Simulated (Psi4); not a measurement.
Pair of molecules, SMILES O with SMILES O (the first has 3 atoms); geometry from B3LYP-D3(BJ)/def2-TZVP, rigid monomers moved along the line of their centres of mass till O1···H5 is 2.70 Å.
(charge 0, multiplicity 1):
```xyz
6

O     -0.092     0.246     0.605
H      0.778     0.273     0.192
H     -0.551    -0.498     0.199
O      0.352    -0.507     4.167
H      0.191    -0.231     3.251
H     -0.044     0.178     4.714
```

Calculation: SAPT0/jun-cc-pV(D+d)Z in Psi4.

Which attractive term is largest, and how does the interaction split up?

electrostatics -3.14, exchange 0.46, induction -0.25, dispersion -0.25, total -3.17 kcal/mol; the largest attraction is electrostatics.
